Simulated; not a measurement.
Program: an electronic-structure code.

The input (input.yaml):

```yaml
crystal:
  periodic: [false, false, false]
  atoms:
    - { symbol: B, position_ang: [0.073343, -0.14231, 0.085313] }
    - { symbol: "N", position_ang: [-0.023828, 0.069262, 1.475328] }
    - { symbol: H, position_ang: [-0.975829, 0.086774, 1.908743] }
    - { symbol: H, position_ang: [0.703139, 0.275275, 2.107594] }
    - { symbol: C, position_ang: [1.392354, 0.028391, -0.786742] }
    - { symbol: H, position_ang: [1.68214, -1.056061, -0.939992] }
    - { symbol: H, position_ang: [1.09317, 0.537997, -1.726783] }
    - { symbol: H, position_ang: [2.262214, 0.488385, -0.238232] }
    - { symbol: H, position_ang: [-0.990967, -0.101301, -0.433932] }
basis:
  gaussian: { orbitals: def2-SVP }
hamiltonian:
  xc: pbe0
  dispersion: d4
md:
  timestep: 0.25
  n_steps: 25
  ensemble: nve
  temperature: 700.0
  initial_velocities: maxwell_boltzmann
  seed: 39695
  friction: 0.01
```

Run as:

```bash
$ dft run input.yaml --threads 1 --pin off --max-ram 2048MiB --backend cpu --events-out ev --progress --plain --runs-dir out
```

**Question.** What happens when this is run?

**Answer.** The input was rejected before any iteration.

```
Error: invalid value for `md.friction`: only applies to ensemble: nvt_langevin or npt_langevin — drop it or switch ensemble
```

Run time: the PBE0-D4/def2-SVP dynamics run behind this (9 atoms in its input) lasted 0.03 s of wall time on one thread of Intel Xeon Platinum 8259CL (Skylake/Cascade Lake). The host was shared, and the program was a development build.
